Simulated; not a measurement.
The input, for the program:

```yaml
crystal:
  periodic: [false, false, false]
  atoms:
    - {symbol: Al, position_ang: [0.000000, 0.000000, 0.000000]}
    - {symbol: O, position_ang: [0.000000, 0.000000, 1.620001]}
basis:
  gaussian: {orbitals: def2-SVP}
total_charge: 1
magnetization: {spin_polarized: true, initial_magnetization: 0}
hamiltonian: {xc: {name: B3LYP}}
correlation: {method: bccd_t, electrons: all, diis_vectors: 1}
scf: {omitted_lower_state_checks: [cluster_reference]}
```

```sh
$ dft run in.yaml --threads 1 --pin off --events-out ev --progress --plain --max-ram 2393MiB
```

Log:

```
these checks for a lower state are left out or cut short: cluster_reference
286 factors; integrals over basis functions are off by at most 5.2e-4 eV
mean field evaluation 1: about -8594.9395 eV, gradient 8.6e1 eV
mean field evaluation 2: about -8595.0043 eV, gradient 8.5e1 eV
mean field evaluation 4: about -8620.3410 eV, gradient 3.3e1 eV
mean field evaluation 8: about -8628.9390 eV, gradient 2.0e0 eV
mean field evaluation 16: about -8628.9972 eV, gradient 9.0e-4 eV
mean field evaluation 32: about -8629.1165 eV, gradient 9.6e-2 eV
mean field evaluation 64: about -8628.9345 eV, gradient 1.9e0 eV
mean field evaluation 96: about -8629.1866 eV, gradient 1.4e-1 eV
mean field evaluation 128: about -8576.8488 eV, gradient 2.6e1 eV
mean field -8629.19158996 eV, -317.1169418550 hartree, gradient 1.0e-6 eV, S^2 0.750614; 7 other end points of the search recorded, 0 dependent functions left out
reference -8605.63987558 eV, -316.2514323152 hartree; 10, 10 occupied and 22, 22 virtual orbitals, 286 factors
second order -5.99799151 eV of doubles, -0.48713676 eV of singles
cycle   1  -5.83553524 eV  change    6.7e-1 eV  update   1.2e-1
...
cycle 290  -6.19332380 eV  change   -8.1e-3 eV  update   2.3e-3
cycle 291  -6.19112062 eV  change    2.2e-3 eV  update   2.8e-3
cycle 292  -6.20142878 eV  change   -1.0e-2 eV  update   2.5e-3
cycle 293  -6.20103703 eV  change    3.9e-4 eV  update   2.9e-3
cycle 294  -6.24038328 eV  change   -3.9e-2 eV  update   3.5e-3
cycle 295  -6.43827179 eV  change   -2.0e-1 eV  update   6.2e-3
cycle 296  -6.29335736 eV  change    1.4e-1 eV  update   2.6e-2
cycle 297  -6.48924683 eV  change   -2.0e-1 eV  update   1.3e-2
cycle 298  -6.24632114 eV  change    2.4e-1 eV  update   4.2e-2
cycle 299  -6.22785662 eV  change    1.8e-2 eV  update   6.1e-3
Error: not converged in 300 cycles: update norm 4.847e-3, energy change 2.976e-2 eV
```

The run gave no result to rely on (not converged).

Ran on 1 thread of Arm Neoverse V1, shared host: 29 s wall, 0.12 GiB peak host memory.
